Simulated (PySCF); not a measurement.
# Deuteron quadrupole couplings in ethyl vinyl ether

Compound: ethyl vinyl ether, C₄H₈O.
Numbering: `[CH2:1]=[CH:2][O:3][CH2:4][CH3:5]` (hydrogens: H6, H7 on C1; H8 on C2; H9, H10 on C4; H11, H12, H13 on C5)

Geometry (PBE0-D3(BJ)/def2-SVP, Å), atoms numbered from 1 in this order:
```
atom  x, y, z in Å
C1     2.196    0.010   -0.413
C2     1.440    0.705    0.446
O3     0.115    0.634    0.631
C4    -0.612   -0.274   -0.164
C5    -2.069   -0.180    0.215
H6     1.794   -0.736   -1.100
H7     3.270    0.193   -0.434
H8     1.878    1.447    1.121
H9    -0.461   -0.033   -1.233
H10   -0.225   -1.298   -0.005
H11   -2.666   -0.882   -0.385
H12   -2.210   -0.423    1.278
H13   -2.450    0.837    0.042
```

Level: PBE0/pcSseg-1 (PySCF, non-relativistic); Q(2H) = 0.00286 b; rigid geometry, the same for H and D, with no vibrational averaging.

**Question.** Rank these positions by the coupling χzz of a deuteron there, largest first.
A. H12 (methyl hydrogen)
B. H9 (methylene hydrogen)
C. H6 (vinylic hydrogen)

**Answer.** C (212 kHz), A (196 kHz), B (181 kHz).

**Question.** What are Vzz, η and χzz (234.96 MHz × Q × Vzz) at all hydrogens?

**Answer.** 
```
atom  bonded to  bond length (Å)  Vzz (au)     η  χzz (kHz)
  H6         C1            1.091    0.3158  0.10        212
  H7         C1            1.090    0.3156  0.10        212
  H8         C2            1.095    0.2959  0.09        199
  H9         C4            1.107    0.2687  0.07        181
 H10         C4            1.107    0.2687  0.07        181
 H11         C5            1.100    0.2929  0.03        197
 H12         C5            1.100    0.2914  0.03        196
 H13         C5            1.100    0.2915  0.03        196
```

**Question.** How does χzz go with the bond length over the 8 C–H bonds?

**Answer.** A straight-line fit has a slope of -18.6 kHz for each 0.01 Å, with a correlation coefficient of -0.98, over lengths from 1.090 to 1.107 Å. The longer bonds have the smaller couplings here.

**Question.** A static deuteron (I = 1) shows a doublet split by (3/2)χ, (3/4)χ(1 + η) and (3/4)χ(1 − η) with the field along z, y and x of the gradient. What are these for H8?

**Answer.** With |χ| = 198.9 kHz and η = 0.095: 298, 163 and 135 kHz, to first order and without motion.

The structure is a single PBE0-D3(BJ)/def2-SVP conformer in the gas phase; no vibrational or solvent corrections. The small basis limits the accuracy of the gradients.

The run behind these numbers computed NMR shieldings as well. Cost: about 7 s of CPU time on one thread; the machine was shared, so the figure is rough.
